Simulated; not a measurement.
Calculated with an electronic-structure code (gas phase, PBE0-D4/def2-TZVP geometries, no zero-point term in ΔE). CCSD(T)/CBS adds triple-zeta CCSD(T) − MP2 to the extrapolated MP2 energy (def2 sets, frozen cores). This one scheme is used for every species. Functionals use def2-TZVPP. B3LYP here is the variant with VWN-RPA as its local correlation; programs differ in this. Each species was taken in one conformer, which may not be the lowest.

Reaction (substitution at a C–C bond): `CCCCO` + NH₃ → `CCCN` + CH₃OH

`CCCCO`:

Z-matrix (Å, degrees):
```
C
C 1 1.519
H 1 1.093 2 111.1
H 1 1.094 2 111.1 3 -119.6
H 1 1.092 2 111.6 3 120.2
C 2 1.520 1 112.9 3 59.6
H 2 1.096 1 109.6 3 -178.2
H 2 1.096 1 109.6 3 -62.3
C 6 1.515 2 112.9 1 179.5
H 6 1.096 2 110.1 1 -58.8
H 6 1.099 2 109.3 1 57.8
O 9 1.412 6 113.3 2 177.4
H 9 1.094 6 110.0 2 59.5
H 9 1.100 6 109.8 2 -57.9
H 12 0.961 9 108.2 6 58.9
```

NH₃:

```xyz
4

N    -0.162    0.180   -0.143
H     0.060   -0.642   -0.691
H     0.717    0.602    0.130
H    -0.614   -0.140    0.704
```

`CCCN`:

```xyz
13

C    -0.419    1.288   -0.591
C     0.550    0.570    0.332
C     0.618   -0.936    0.096
N    -0.606   -1.686    0.323
H    -0.426    2.364   -0.406
H    -0.150    1.133   -1.641
H    -1.444    0.932   -0.455
H     0.273    0.755    1.377
H     1.556    0.988    0.204
H     0.936   -1.125   -0.936
H     1.396   -1.365    0.735
H    -0.945   -1.537    1.266
H    -1.338   -1.382   -0.305
```

CH₃OH:

```xyz
6

C     0.064   -0.029    0.349
O    -0.117   -0.469   -0.977
H     0.264   -0.913    0.955
H    -0.830    0.464    0.752
H     0.916    0.654    0.451
H    -0.297    0.294   -1.529
```

```
species  B3LYP-D4 energy (Eh)
`CCCCO`            -233.78435
    NH₃             -56.58929
 `CCCN`            -174.57638
  CH₃OH            -115.78095
```

Q: Work out ΔE.

A: ΔE = (-174.57638) + (-115.78095) − (-233.78435) − (-56.58929) = 0.01631 Eh = +42.8 kJ/mol. CCSD(T)/CBS gives +49.4 kJ/mol.

Largest T1 diagnostic among the species: 0.009.

In def2-TZVPP, CCSD(T) changes the Hartree–Fock value by +6.9 kJ/mol (the triples alone add +0.7 kJ/mol) and MP2 changes it by +9.5 kJ/mol.

Wall times of runs on species here (4 to 15 atoms): PBE0-D4/def2-TZVPP single point (4 runs), 0.46 to 3.4 s each; B3LYP-D4/def2-TZVPP single point (4 runs), 0.83 to 6 s each; PBE0-D4/def2-TZVP relaxation (4 runs), 2.4 to 23 s each; PBE0-D4/def2-TZVP vibrational analysis (3 runs), 7.5 s to 3.7 min each; CCSD(T)/def2-TZVPP single point (4 runs), 1.6 s to 16 min each. They ran on 2 to 4 threads of various AMD EPYC and Arm Neoverse processors (where recorded). Some hosts were shared, so the times are rough. The program was a development build.
